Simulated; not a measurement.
Input (RI-MP2/cc-pVQZ):
A basis named .json is the Basis Set Exchange file of that set.

Input:
```yaml
crystal:
  periodic: [false, false, false]
  atoms:
    - {symbol: C, position_ang: [0.00000000, -0.00000000, 0.00000000]}
    - {symbol: C, position_ang: [-0.00417723, 0.75450823, 1.26976351]}
    - {symbol: C, position_ang: [-0.00404543, -0.77165127, 1.25941949]}
    - {symbol: C, position_ang: [0.76720458, 0.00862060, -1.26211027]}
    - {symbol: C, position_ang: [-0.75898192, 0.00852243, -1.26707274]}
    - {symbol: H, position_ang: [-0.91665785, 1.25361755, 1.57173539]}
    - {symbol: H, position_ang: [0.90625614, 1.25373480, 1.57766269]}
    - {symbol: H, position_ang: [-0.91643948, -1.27496555, 1.55459713]}
    - {symbol: H, position_ang: [0.90647452, -1.27484830, 1.56052443]}
    - {symbol: H, position_ang: [1.26948429, -0.90074418, -1.56819650]}
    - {symbol: H, position_ang: [1.26932686, 0.92213758, -1.55584135]}
    - {symbol: H, position_ang: [-1.25914353, -0.90090683, -1.57641846]}
    - {symbol: H, position_ang: [-1.25930095, 0.92197493, -1.56406331]}
basis:
  gaussian:
    orbitals: cc-pVQZ
    fitting: {mean_field: def2-universal-jkfit, correlation: cc-pVQZ-RIFIT.json}
magnetization: {spin_polarized: false}
correlation: {method: mp2, electrons: outside_noble_gas}
```

Output:

```
Functional definition: HF
integrals: 0.99 GiB planned
519 factors; integrals over basis functions are off by at most 3.5e0 eV
mean field: 2.17 GiB planned
mean field evaluation 1: about -5274.8420 eV, gradient 3.8e1 eV
mean field evaluation 2: about -5278.1334 eV, gradient 1.7e1 eV
mean field evaluation 4: about -5278.8785 eV, gradient 1.0e0 eV
mean field evaluation 8: about -5278.8815 eV, gradient 1.1e-6 eV
mean field -5278.88150160 eV, -193.9953170295 hartree, gradient 1.1e-6 eV, S^2 0.000000; 0 other end points of the search recorded, 0 dependent functions left out
5 core orbitals not correlated
1100 factors; their error is unknown
reference -5278.88150160 eV, -193.9953170295 hartree; 14, 14 occupied and 496, 496 virtual orbitals, 1100 factors
second order -24.20968318 eV of doubles, -0.00000000 eV of singles
Total energy: -5303.09118478 eV, -194.8850064763 hartree
```
